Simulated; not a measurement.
**Band gap of zinc-blende HgTe at several levels of theory**

No measured gap is given here.

| level (code) | value (eV) | cell (Å³/atom) |
|---|---|---|
| LDA+SOC | 0.00 | 33.59 |
| BLYP | 0.00 | 33.59 |
| PBEsol+SOC | 0.00 | 33.59 |
| PBE-D3(BJ) | 0.00 | 35.06 |
| PBE-D4 | 0.00 | 35.00 |
| PBEsol-D3(BJ) | 0.00 | 33.21 |
| r²SCAN-D4 | 0.00 | 35.02 |
| r²SCAN+rVV10 | 0.00 | 34.74 |
| HSE06+SOC | 0.00 | 33.59 |
| r²SCANh | 0.00 | 35.14 |
| Hartree–Fock | 5.52 | 33.59 |

Computed values are for a static lattice. Spin–orbit coupling is included only where a level's name says +SOC; with heavier elements it mostly lowers gaps and can invert bands. A gap of zero means that the bands touch or overlap; how far they overlap is not shown. HSE06+SOC: the run warned that the count of filled bands differs between k points. Values are at the level's own relaxed cell; LDA+SOC at the measured cell; BLYP at the measured cell; PBEsol+SOC at the measured cell; HSE06+SOC at the measured cell; Hartree–Fock at the measured cell. Cutoffs and k meshes differ between the levels. The program's density-functional and Hartree–Fock values are scalar-relativistic unless marked +SOC, with PAW data made under PBE.

The program is a quantum-chemistry and plane-wave code.
